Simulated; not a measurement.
The gradient vanishes at this geometry of methane (point group Td).

```xyz
5

C      0.0000     0.0000     0.0000
H     -0.7313    -0.3035    -0.7543
H      0.0995     1.0890    -0.0062
H     -0.3362    -0.3297     0.9871
H      0.9679    -0.4558    -0.2265
```
Charge 0, spin multiplicity 1.

Q: Minimum or saddle, according to B3LYP (VWN5)/6-31G*, restricted?

A: Minimum. Vibrational wavenumbers (cm⁻¹): 1372, 1372, 1372, 1592, 1592, 3051, 3160, 3160, 3160.
